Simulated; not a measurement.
Reaction: C2H5NO (SMILES CC(N)=O) → CH2NO (SMILES N[C]=O, doublet) + CH3 (SMILES [CH3], doublet) (the C-C bond breaks)
Each species at its own B3LYP-D3(BJ)/def2-TZVP minimum, one conformer.

Quantity: bond dissociation energy (enthalpy at 298 K, B3LYP-D3(BJ) rigid-rotor harmonic-oscillator terms), in kcal/mol. Radicals and triplets start from unrestricted determinants; spin-orbit coupling is neglected. CBS(X,Y): correlation extrapolated as X^-3, Hartree-Fock from the larger set. A bracket is a step between two methods taken in the basis named. Functionals run without relativity, which enters their misses. Double hybrids freeze cores in their MP2 part. '+ core + X2C': CCSD(T) terms for core correlation (cc-pwCVTZ) and scalar relativity (cc-pVTZ-DK).

CCSD(T)/CBS(cc-pVTZ,cc-pVQZ) + [CCSDT(Q) - CCSD(T)]/cc-pVDZ + core + X2C gives 88.0 kcal/mol.

### Question
What does PBE/def2-TZVPD give here, and how do the other levels compare?

### Answer
PBE gives 84.0 kcal/mol, 4.0 kcal/mol below it. Differences of the others: r2SCAN/def2-TZVPD -7.4; B3LYP/def2-TZVPD -7.7; wB97M-V/def2-TZVPD 0.2; B2PLYP/def2-TZVPD -4.8; CCSD(T)/CBS(cc-pVTZ,cc-pVQZ) + core + X2C 0.3 kcal/mol. Nearer than PBE: wB97M-V/def2-TZVPD, CCSD(T)/CBS(cc-pVTZ,cc-pVQZ) + core + X2C.
